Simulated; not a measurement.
Cost against result

The pair of HCN (SMILES C#N, atoms 1–3) and CS$_{2}$ (SMILES S=C=S, atoms 4–6), both closed shells, in one local arrangement (a lower one may exist), relaxed at PBE0-D4/def2-TZVP:

| atom | x (Å) | y (Å) | z (Å) |
| --- | --- | --- | --- |
| C1 | -0.1902 | -0.0200 | -1.7574 |
| N2 | -1.3321 | -0.0602 | -1.6723 |
| H3 | 0.8755 | 0.0175 | -1.8270 |
| S4 | 1.7290 | 0.0728 | 1.4228 |
| C5 | 0.2131 | 0.0209 | 1.7566 |
| S6 | -1.2952 | -0.0309 | 2.0773 |

Interaction energies are counterpoise-corrected; the time is that of the whole pair.

Computed with an electronic-structure code (basis: as named in each row); correlated methods freeze the cores. B3LYP uses VWN-RPA correlation. Extrapolation: Hartree–Fock as exp(−7.88 √X), correlation as X^−2.97.

Times are rough, for one single point on 4 threads of a shared host (Arm Neoverse V2).

The estimate by CCSD(T) at an estimated basis limit (MP2 extrapolated from triple and quadruple zeta, plus CCSD(T) − MP2 in triple zeta) is -0.066 eV.

```tsv
method	basis	time (s)	interaction energy (eV)	method less estimate
HF	STO-3G	under 1	0.022	0.087
PBE-D4	STO-3G	under 1	-0.050	0.016
SPW92	def2-SVP	under 1	-0.073	-0.007
PBE-D4	def2-SVP	under 1	-0.064	0.001
B3LYP-D4	6-31G	under 1	-0.060	0.005
PBE0-D4	def2-SVP	under 1	-0.063	0.003
CCSD(T)	def2-SVP	1	-0.011	0.054
PBE-D4	def2-TZVPPD	2	-0.076	-0.010
revPBE-D4	def2-TZVPPD	2	-0.071	-0.005
BLYP-D4	def2-TZVPPD	2	-0.068	-0.002
PBE0-D4	def2-TZVPPD	2	-0.070	-0.004
HSE06-D4	def2-TZVPPD	2	-0.070	-0.004
B3LYP-D4	def2-TZVPPD	2	-0.071	-0.005
wB97M-V	def2-SVP	2	-0.055	0.011
r2SCAN-D4	def2-TZVPPD	3	-0.060	0.006
B2PLYP	def2-TZVPPD	4	-0.023	0.043
B97M-V	def2-TZVPPD	6	-0.059	0.006
wB97X-V	def2-TZVPPD	6	-0.062	0.003
wB97M-V	def2-TZVPPD	6	-0.061	0.004
MP2	def2-QZVPPD	11	-0.084	-0.018
CCSD(T)	def2-TZVPPD	62	-0.053	0.013
```

T1 diagnostic: at most 0.021.
